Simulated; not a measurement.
Task: a rigid torsion scan of C3H5FO, SMILES C=CC(O)F, with the DFT code, driven from Python. Give the script and its output. Settings (for the species named): PBE0, 6-31G* basis, multiplicity 1, D3BJ dispersion.

```tsv
atom	x (Å)	y (Å)	z (Å)
C	-1.1407	-0.1334	-1.0137
C	-0.6034	-0.5088	0.1039
C	0.7443	-0.1693	0.5666
O	1.4724	0.7950	-0.2515
F	0.7244	0.4008	1.7881
H	-2.2016	-0.3762	-1.2738
H	-0.6476	0.5643	-1.7231
H	-1.1217	-1.1391	0.7645
H	1.4068	-1.0481	0.6862
H	1.4502	1.5637	0.3557
```

Script `torsion_c3h5fo.py`:
```python
# -*- coding: utf-8 -*-
"""Energy of C3H5FO as one group turns about a bond."""

import dft as az
from ase import Atoms

atoms = Atoms(["C", "C", "C", "O", "F", "H", "H", "H", "H", "H"], positions=[
    (-1.1407, -0.1334, -1.0137),
    (-0.6034, -0.5088, 0.1039),
    (0.7443, -0.1693, 0.5666),
    (1.4724, 0.795, -0.2515),
    (0.7244, 0.4008, 1.7881),
    (-2.2016, -0.3762, -1.2738),
    (-0.6476, 0.5643, -1.7231),
    (-1.1217, -1.1391, 0.7645),
    (1.4068, -1.0481, 0.6862),
    (1.4502, 1.5637, 0.3557),
])

# start the scan from a relaxed geometry
first = (
    az.Crystal.molecule_from_ase(atoms).calculation()
    .basis(gaussian="6-31G*")  # atom-centred Gaussian functions
    .functional("PBE0", dispersion="d3bj")
    .relax(force_tolerance=0.02, max_steps=80)
)
atoms.positions = first.run(threads=1).report["positions_ang"]

start = atoms.get_dihedral(3, 2, 1, 0)
energies = {}
for turn in range(0, 360, 30):
    turned = atoms.copy()
    turned.set_dihedral(3, 2, 1, 0, start + turn, indices=[0, 1, 5, 6, 7])
    calc = az.Crystal.molecule_from_ase(turned).calculation()
    calc = calc.basis(gaussian="6-31G*")
    calc = calc.functional("PBE0", dispersion="d3bj")
    energies[round((start + turn) % 360)] = calc.run(threads=1).report["free_energy_ev"]
floor = min(energies.values())
print("dihedral O3-C2-C1-C0 (deg)   E - E(min) (eV)")
for angle, e in sorted(energies.items()):
    print(f"{angle:8d} {(e - floor):14.3f}  " + "#" * int(30 * (e - floor) / max(max(energies.values()) - floor, 1e-9)))
```

```console
$ python torsion_c3h5fo.py
dihedral O3-C2-C1-C0 (deg)   E - E(min) (eV)
      20          0.000
      50          0.064  #########
      80          0.096  #############
     110          0.065  #########
     140          0.102  ##############
     170          0.159  ######################
     200          0.096  #############
     230          0.008  #
     260          0.042  #####
     290          0.161  ######################
     320          0.213  ##############################
     350          0.102  ##############
```

The lowest point is at 20° and the highest at 320°, 0.213 eV (20.6 kJ/mol) above it, with the rest of the molecule held.

The scan is rigid and the energies are electronic, in a modest basis. With rigid groups the curve can differ much from the relaxed path, the start wasn't checked as a minimum of this torsion, and equivalent turns needn't return to the same energy. Timing: 90 s on 1 thread of Arm Neoverse V1, on a shared host, peak memory 0.24 GiB.
